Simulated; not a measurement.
HAlSi, singlet: reading a ladder of total energies

Geometry: a point of a stretch scan, not a stationary point.

```xyz
3

Si    0.0000    0.0000    2.7369
Al    0.0000    0.0000   -0.5711
H     0.0000    0.0000   -2.1659
```

Basis 6-31G. Only valence electrons are correlated (noble-gas cores frozen), which leaves 8 electrons in 18 orbitals. Prefix R: restricted or restricted open-shell reference.

Full CI is exact within this basis and frozen core; it isn't the basis-set limit.

The determinant fills πx and πy unequally, so it is a mixture of Σ and Δ, which weighs on every level built on one determinant.

Runs differ by some tens of microhartree through their thresholds, so steps under 0.03 kcal/mol mean nothing.

| level | total energy (hartree) |
| --- | --- |
| RHF | -531.213000 |
| RMP2 | -531.271214 |
| RCCSD* | -531.307934 |
| RCCSD(T)* | -531.311590 |
| RCCSDT | -531.315052 |
| RCCSDT(Q) | -531.317200 |
| RCCSDTQ* | -531.317386 |
| full CI | -531.317525 |

Problem. What is the correlation energy at full CI, and what share of it do RMP2 and RCCSDT(Q) recover?

Solution. E(corr) = -531.317525 − (-531.213000) = -0.104525 hartree = -2.844 eV. RMP2: -0.058214 / -0.104525 = 55.69 %. RCCSDT(Q): -0.104200 / -0.104525 = 99.69 %.

Problem. By how many kcal/mol does RCCSD(T) miss full CI (1 hartree = 627.509 kcal/mol), and which steps make up the rest?

Solution. -531.311590 − (-531.317525) = 0.005935 hartree = 3.72 kcal/mol. Steps: RCCSDT − RCCSD(T) = -2.17, RCCSDT(Q) − RCCSDT = -1.35, RCCSDTQ − RCCSDT(Q) = -0.12, full CI − RCCSDTQ = -0.09 kcal/mol. With more than one leading determinant such errors change with state and geometry, and needn't cancel in differences.

An asterisk marks runs whose energy the program itself flagged as in doubt.

Time and hardware: 24 timed runs behind this (inputs of 3 atoms) needed 0.57 to 33 s of wall time each (median 4.1 s), on one thread of Arm Neoverse V1. Of these: CCSD(T)/6-31G (2 runs), 1.2 to 4.1 s each; CCSDT(Q)/6-31G (2 runs), 1.4 to 7.5 s each; CCSDTQ/6-31G, 12 s. Launch command: `dft run in.yaml --threads 1 --pin off --events-out ev --progress --plain --max-ram 2393MiB`. The times give a sense of scale, and aren't a controlled comparison. The hosts were shared, and the program was a development build.
